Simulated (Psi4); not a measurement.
# Cl2 (chlorine) at B3LYP/pcseg-1 (sweep point 6)

Aim: the vertical electron affinity of Cl2 (chlorine) at B3LYP/pcseg-1 (sweep point 6), from 2 runs. 

Program for the calculation: Psi4 1.11.

## (1) The molecule

Cl2: 2 atoms, total charge 0, spin state singlet. As SMILES, `ClCl`. The shape is that of a GFN2-xTB optimisation.

Bond lengths: Cl1–Cl2 2.016 Å.

## (2) A single-point energy at B3LYP/pcseg-1 (sweep point 6)

cl2.py

```python
import psi4

psi4.set_memory('1600 MB')
psi4.set_num_threads(1)
psi4.set_output_file('run.log', False)

geom = psi4.geometry("""
Cl     0.859850    -0.286310     0.440860
Cl    -0.859850     0.286310    -0.440860
units angstrom
symmetry c1
""")

options = {'basis': 'pcseg-1', 'puream': True, 'scf_type': 'pk', 'dft_radial_points': 99, 'dft_spherical_points': 590}
psi4.set_options(options)

e, wfn = psi4.energy("b3lyp", molecule=geom, return_wfn=True)
print('E =', round(e, 9))
```

Started as:

```console
$ python cl2.py
```

run.log:

```text
[...]
  Running in c1 symmetry.
[...]
  Nuclear repulsion =   75.873834115185900
[...]
  Multiplicity = 1
[...]
  Nalpha       = 17
  Nbeta        = 17
[...]
    Number of basis functions: 36
[...]
   @RKS iter   1:  -920.34761473083370   -2.97563e-02   3.65319e-03 ADIIS/DIIS
[...]
   @RKS iter   6:  -920.35830982964387   -1.51533e-09   5.63172e-08 DIIS
[...]
    Orbital Energies [Eh]
    ---------------------
    Doubly Occupied:
       1A   -101.567443     2A   -101.567432     3A     -9.506365
       4A     -9.506339     5A     -7.278574     6A     -7.278445
       7A     -7.262977     8A     -7.262977     9A     -7.262975
      10A     -7.262975    11A     -0.939268    12A     -0.773978
      13A     -0.479900    14A     -0.414527    15A     -0.414527
      16A     -0.316068    17A     -0.316068
[...]
  @RKS Final Energy:  -920.35830982964387
   => Energetics <=
    Nuclear Repulsion Energy =             75.8738341151859004
    One-Electron Energy =               -1421.3175733778639369
    Two-Electron Energy =                 470.5790358245333209
    DFT Exchange-Correlation Energy =     -45.4936063914992062
    Empirical Dispersion Energy =           0.0000000000000000
    VV10 Nonlocal Energy =                  0.0000000000000000
    Total Energy =                       -920.3583098296438720
[...]
 Multipole Moments:
 ------------------------------------------------------------------------------------
     Multipole            Electronic (a.u.)      Nuclear  (a.u.)        Total (a.u.)
 ------------------------------------------------------------------------------------
 L = 1.  Multiply by 2.5417464519 to convert [e a0] to [Debye]
 Dipole X            :          0.0000000            0.0000000            0.0000000
 Dipole Y            :         -0.0000000            0.0000000           -0.0000000
 Dipole Z            :         -0.0000000            0.0000000           -0.0000000
 Magnitude           :                                                    0.0000000
[...]
```

On the terminal:

```text
E = -920.35830983
```

Wall time 4.2 s (1 thread of AMD EPYC 7R43 (Zen 3), shared host); peak memory 0.29 GiB.

## (3) The doublet anion at the same level

calc.py

```python
import psi4

psi4.set_memory('1600 MB')
psi4.set_num_threads(1)
psi4.core.set_output_file('run.log', False)

geom = psi4.geometry("""
-1 2
Cl     0.859850    -0.286310     0.440860
Cl    -0.859850     0.286310    -0.440860
symmetry c1
""")

psi4.set_options({
    'reference': 'uks',
    'puream': True,
    'scf_type': 'pk',
    'dft_radial_points': 99,
    'dft_spherical_points': 590,
    'maxiter': 150,
})

e = psi4.energy("b3lyp/pcseg-1", molecule=geom)
print('E =', round(e, 9))
```

Started as:

```console
$ python calc.py
```

run.log:

```text
[...]
  Running in c1 symmetry.
[...]
  Nuclear repulsion =   75.873834115185900
[...]
  Multiplicity = 2
[...]
  Nalpha       = 18
  Nbeta        = 17
[...]
    Number of basis functions: 36
[...]
   @UKS iter   1:  -920.30892020637134    8.93818e-03   9.39347e-03 ADIIS/DIIS
[...]
   @UKS iter   6:  -920.39215791769334   -6.65921e-08   7.89256e-07 DIIS
[...]
   @S^2 Observed:                7.516181426E-01
[...]
    Orbital Energies [Eh]
    ---------------------
    Alpha Occupied:
       1A   -101.249113     2A   -101.249101     3A     -9.191270
       4A     -9.191266     5A     -6.961711     6A     -6.961585
       7A     -6.949679     8A     -6.949679     9A     -6.949673
      10A     -6.949673    11A     -0.648727    12A     -0.493798
      13A     -0.207078    14A     -0.138118    15A     -0.138118
      16A     -0.040183    17A     -0.040183    18A      0.068419
    Alpha Virtual:
      19A      0.519375    20A      0.550591    21A      0.578210
      22A      0.578210    23A      0.615101    24A      0.615101
      25A      0.635410    26A      0.824438    27A      0.824438
[...]
  @UKS Final Energy:  -920.39215791769334
   => Energetics <=
    Nuclear Repulsion Energy =             75.8738341151859004
    One-Electron Energy =               -1431.6419479427217993
    Two-Electron Energy =                 481.1436384576040837
    DFT Exchange-Correlation Energy =     -45.7676825477615097
    Empirical Dispersion Energy =           0.0000000000000000
    VV10 Nonlocal Energy =                  0.0000000000000000
    Total Energy =                       -920.3921579176933392
[...]
 Multipole Moments:
 ------------------------------------------------------------------------------------
     Multipole            Electronic (a.u.)      Nuclear  (a.u.)        Total (a.u.)
 ------------------------------------------------------------------------------------
 L = 1.  Multiply by 2.5417464519 to convert [e a0] to [Debye]
 Dipole X            :          0.0000000            0.0000000            0.0000000
 Dipole Y            :         -0.0000000            0.0000000           -0.0000000
 Dipole Z            :         -0.0000000            0.0000000           -0.0000000
 Magnitude           :                                                    0.0000000
[...]
```

On the terminal:

```text
E = -920.392157918
```

It took 5.1 s on 1 thread of AMD EPYC 7R43 (Zen 3), shared host; peak memory 0.3 GiB.

## (4) What came out

At B3LYP/pcseg-1 (sweep point 6):

| quantity | value |
| --- | --- |
| singlet Cl2: total energy | -920.35831 Eh |
| singlet Cl2: dipole moment | 0.00 D |
| singlet Cl2: HOMO energy | -8.60 eV |
| singlet Cl2: LUMO energy | -3.73 eV |
| singlet Cl2: HOMO–LUMO gap | 4.87 eV |
| doublet anion: total energy | -920.39216 Eh |
| doublet anion: HOMO energy (highest over α and β) | 1.86 eV |
| doublet anion: LUMO energy (lowest over α and β) | 4.54 eV |
| doublet anion: ⟨S²⟩ | 0.752 |
| vertical electron affinity (to the doublet anion) | 0.921 eV |

**Reading.** At fixed nuclei the extra electron is bound by 0.92 eV (21.2 kcal/mol). The basis has no diffuse functions, so the error can be as large as this value. The HOMO (doublet anion) lies at positive energy, 1.86 eV; only total energies tell whether the electron is bound.
